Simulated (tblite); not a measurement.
Compound: C4H11OP.
Numbering: `[CH3:1][O:2][CH2:3][CH2:4][PH:5][CH3:6]` (hydrogens: H7, H8, H9 on C1; H10, H11 on C3; H12, H13 on C4; H14 on P5; H15, H16, H17 on C6)

Structure optimised with GFN2-xTB, isolated species.

Problem. What internal coordinates does the optimisation give?

Solution. 
```json
{"bond": "C1–O2", "length (pm)": "140.1"}
{"bond": "O2–C3", "length (pm)": "140.9"}
{"bond": "C3–C4", "length (pm)": "152.1"}
{"bond": "C4–P5", "length (pm)": "187.3"}
{"bond": "P5–C6", "length (pm)": "184.9"}
{"bond": "C1–H7, C1–H8", "length (pm)": "109.2"}
{"bond": "C1–H9", "length (pm)": "109.7"}
{"bond": "C3–H10, C3–H11", "length (pm)": "110.1"}
{"bond": "C4–H12, C4–H13", "length (pm)": "109.1"}
{"bond": "P5–H14", "length (pm)": "140.8"}
{"bond": "C6–H15, C6–H16, C6–H17", "length (pm)": "108.8"}
```

Bonds in one row agree within 1 pm and their mean is given. A selection of angles:
```json
{"angle": "O2–C1–H7", "degrees": "111.3"}
{"angle": "O2–C1–H8", "degrees": "106.8"}
{"angle": "H7–C1–H8", "degrees": "109.4"}
{"angle": "C1–O2–C3", "degrees": "114.3"}
{"angle": "O2–C3–C4", "degrees": "105.2"}
{"angle": "O2–C3–H10", "degrees": "109.7"}
{"angle": "O2–C3–H11", "degrees": "110.6"}
{"angle": "C4–C3–H10", "degrees": "110.4"}
{"angle": "C4–C3–H11", "degrees": "112.6"}
{"angle": "H10–C3–H11", "degrees": "108.2"}
{"angle": "C3–C4–P5", "degrees": "105.7"}
{"angle": "C3–C4–H12", "degrees": "111.2"}
{"angle": "P5–C4–H12", "degrees": "110.0"}
{"angle": "H12–C4–H13", "degrees": "109.1"}
{"angle": "C4–P5–C6", "degrees": "100.4"}
{"angle": "C4–P5–H14", "degrees": "93.2"}
{"angle": "C6–P5–H14", "degrees": "94.0"}
{"angle": "P5–C6–H15", "degrees": "108.2"}
{"angle": "P5–C6–H16", "degrees": "109.0"}
{"angle": "P5–C6–H17", "degrees": "111.3"}
{"angle": "H15–C6–H16", "degrees": "109.0"}
```

Torsions: C1–O2–C3–C4 -171° (antiperiplanar); O2–C3–C4–P5 33° (synclinal); C3–C4–P5–C6 -96° (anticlinal). The mirror-image conformer, all signs reversed, is as good.

Of the pairs four or more bonds apart, O2···H16 is among the closest relative to their van der Waals radii: 2.53 Å, 93 % of the sum of Bondi's values. P5 (phosphine phosphorus) is pyramidal (angles 100.4°, 94.0° and 93.2°, sum 287.5°, 0.86 Å off the plane of its three neighbours). The 2 C–P bonds span 1.849 Å (P5–C6, drawn single) to 1.873 Å (C4–P5, drawn single), a spread of 0.024 Å.

Point group: C1 (no symmetry element, even within 0.4 Å). Its GFN2-xTB frequencies are all real (lowest 83 cm⁻¹). The numbers are those of one conformer. 3 starts were optimised and ended at 0.00, 0.22 and 1.83 kcal/mol (GFN2-xTB); the lowest of these is shown.

The numbers are calculated, not measured.
